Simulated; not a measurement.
First ionisation energies of O, S, Se in eV. Measured values are NIST's in pymatgen's periodic table, between the lowest fine-structure levels. Functionals: unnamed code, def2-TZVPD. High levels: O CCSD(T)/CBS(aug-cc-pVTZ,aug-cc-pVQZ) + [CCSDT(Q) - CCSD(T)]/aug-cc-pVQZ + [FCI - CCSDT(Q)]/aug-cc-pVTZ + core + X2C; S CCSD(T)/CBS(aug-cc-pV(T+d)Z,aug-cc-pV(Q+d)Z) + [CCSDT(Q) - CCSD(T)]/aug-cc-pV(Q+d)Z + [FCI - CCSDT(Q)]/aug-cc-pV(T+d)Z + core + X2C; Se CCSD(T)/CBS(aug-cc-pVTZ,aug-cc-pVQZ) + [CCSDT(Q) - CCSD(T)]/aug-cc-pVQZ + [CCSDTQ - CCSDT(Q)]/aug-cc-pVTZ. UHF or UKS for unpaired electrons; spin-orbit terms are left out, which lowers the computed energies against the measured ones, most of all for Se. Correlated methods leave the cores frozen (noble-gas shells, and filled d and f shells in the p block). Rows without X2C or -DK are non-relativistic. CBS(X,Y): correlation extrapolated as X^-3, Hartree-Fock from the larger set. A bracket is a step between two methods taken in the basis named. Functionals run without relativity, which enters their misses. Double hybrids freeze cores in their MP2 part. '+ core + X2C': CCSD(T) terms for core correlation (cc-pwCVTZ, 1s frozen past Ne) and scalar relativity (cc-pVTZ-DK). Full CI freezes restricted core orbitals, also for open shells; the composite that ends in it estimates full CI at the basis-set limit. The column CCSD(T)/CBS is the first term of each high level. The series is shown whole; no atom was dropped.

| atom | spins | measured | PBE | B3LYP | PBE0 | B2PLYP | CCSD(T)/CBS | high level |
|---|---|---|---|---|---|---|---|---|
| O | triplet to quartet | 13.62 | 14.05 | 14.13 | 13.84 | 13.76 | 13.59 | 13.61 |
| S | triplet to quartet | 10.36 | 10.43 | 10.56 | 10.41 | 10.31 | 10.34 | 10.35 |
| Se | triplet to quartet | 9.75 | 9.68 | 9.84 | 9.66 | 9.60 | 9.62 | 9.62 |

Q: Give each level's mean, mean absolute and median absolute error against the measured values, and its worst case.

A: PBE: mean +0.14, mean absolute 0.19, median absolute 0.07, worst O (+0.43); B3LYP: mean +0.27, mean absolute 0.27, median absolute 0.20, worst O (+0.51); PBE0: mean +0.06, mean absolute 0.12, median absolute 0.09, worst O (+0.22); B2PLYP: mean -0.02, mean absolute 0.11, median absolute 0.14, worst Se (-0.15); CCSD(T)/CBS: mean -0.06, mean absolute 0.06, median absolute 0.03, worst Se (-0.13); high level: mean -0.05, mean absolute 0.05, median absolute 0.01, worst Se (-0.13) eV.
